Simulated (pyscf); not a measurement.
Elimination: F–CH(F)–O–Si(F)(F)–F → O=C(F)–F + F–SiH(F)–F

Gas phase, singlet surface, charge 0. Bonds broken: C2–H9, O4–Si5. Bonds formed: Si5–H9. Optimised with ωB97X-D3(BJ)/def2-SVP in PySCF.

Transition state (Å):

```xyz
9

F     -0.1519    -1.6587     1.6571
C     -1.0256    -1.2448     0.7756
F     -2.1838    -1.0679     1.3582
O     -0.9386    -1.5511    -0.4241
Si    -0.3616     0.2765    -0.8216
F      0.0557     1.8331    -0.6436
F      0.9978    -0.3237    -1.4191
F     -1.6306     0.4255    -1.7874
H     -0.5920     0.2356     0.7454
```

One imaginary mode, 611i cm⁻¹; descent along it reached the two sides named, in the forms told below.

| bond | change | reactant side (Å) | saddle | product side |
|---|---|---|---|---|
| C2–H9 | breaks | 1.104 | 1.543 | 3.8 |
| O4–Si5 | breaks | 1.632 | 1.957 | 2.9 |
| Si5–H9 | forms | 2.8 | 1.584 | 1.462 |

Electronic energies relative to the reactant's lowest minimum found (kcal/mol):

| level | barrier | reaction energy |
|---|---|---|
| ωB97X-D3(BJ)/def2-TZVP | 74.4 | +38.9 |
| PBE/def2-TZVP | 64.6 | +32.0 |
| r²SCAN/def2-TZVP | 68.9 | +38.4 |
| B3LYP-D3(BJ)/def2-TZVP | 73.7 | +36.2 |
| PBE0-D3(BJ)/def2-TZVP | 70.9 | +38.5 |
| M06-2X/def2-TZVP | 77.9 | +43.1 |
| ωB97M-D3(BJ)/def2-TZVP | 73.7 | +37.7 |
| HF/def2-TZVP | 88.6 | +37.5 |

With ωB97M-D3(BJ)/def2-TZVP energies and thermal terms (ideal gas, 1 atm, RRHO with modes under 100 cm⁻¹ raised to 100, one conformer, R ln 2 for chiral ones without a mode under 150 cm⁻¹), in kcal/mol:

| T (K) | ΔH‡ | ΔG‡ | ΔH | ΔG |
|---|---|---|---|---|
| 298 | 70.5 | 71.1 | +34.3 | +22.7 |
| 600 | 70.3 | 71.8 | +33.7 | +11.2 |
| 900 | 70.0 | 72.6 | +32.8 | +0.2 |
| 1200 | 69.7 | 73.5 | +31.8 | -10.5 |

On the reactant side the descent ends in a point that may be a rotor saddle (no frequency run), 1.3 kcal/mol over the lowest minimum found and 73.1 kcal/mol under the saddle at ωB97X-D3(BJ)/def2-TZVP. The same reactants have a lower exit, to O=CH–F + F–Si(F)(F)–F (barrier +27.6 kcal/mol at ωB97M-D3(BJ)/def2-TZVP, against +73.7 kcal/mol here). One saddle was located; it need not be the lowest between these sides.
